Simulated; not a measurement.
Structure relaxation of ZnBr2

All numbers below come from an electronic-structure code, DFT PBE, scalar-relativistic, plane waves, PAW. Cutoff 420 eV, Γ-centred k mesh, Gaussian smearing, no spin polarisation in the final step.

The start puts ZnBr2 on the quartz structure type (P3_121, No. 152), with Zn in place of Si, Br in place of O, at a guessed volume.

```
CELL_PARAMETERS angstrom
6.91875 0.00000 0.00000
-3.45938 5.99182 0.00000
0.00000 0.00000 7.61162
ATOMIC_POSITIONS crystal
Zn 0.46500 0.00000 0.33333
Zn 0.00000 0.46500 0.66667
Zn 0.53500 0.53500 0.00000
Br 0.41500 0.27200 0.21300
Br 0.72800 0.14300 0.54633
Br 0.85700 0.58500 0.87967
Br 0.27200 0.41500 0.78700
Br 0.14300 0.72800 0.45367
Br 0.58500 0.85700 0.12033
```

Cell and atoms relax at zero pressure; the relaxation can't lower the symmetry of the start. After a coarse first stage the cell is made exact in the group found at 0.06 Å.

Energies over the elements count from the elements' standard structures at the same level, with no empirical corrections.

Q: Describe the relaxed structure.

A: It keeps P3_121 (No. 152). The result has the quartz structure. Conventional cell: a = 6.697 Å, c = 7.738 Å. Around Zn lie 4 Br at 2.44–2.47 Å; Br has 2 Zn at 2.44–2.47 Å.

```
Zn Br
1.0
     6.69749    0.00000    0.00000
    -3.34875    5.80020    0.00000
     0.00000    0.00000    7.73765
Zn Br
3 6
Direct
  0.45609 0.00000 0.33333
  0.00000 0.45609 0.66667
  0.54391 0.54391 0.00000
  0.37559 0.31104 0.25826
  0.68896 0.06455 0.59159
  0.93545 0.62441 0.92493
  0.31104 0.37559 0.74174
  0.06455 0.68896 0.40841
  0.62441 0.93545 0.07507
```

Q: What are its volume, energy, density and gap?

A: The volume per atom is 33.40 Å³, the density is 3.73 g/cm³ and the energy over the elements is -0.877 eV/atom. The gap on the 6×6×4 mesh is 3.10 eV.

The final run used a 6×6×4 mesh on its 9-atom cell and 0.02 eV smearing. Symmetry constrained the relaxation, so the result can be a saddle point.

Cost: 3 runs of about 1.7 core-minutes in all, on Intel Xeon 6975P-C (Granite Rapids) (shared hosts).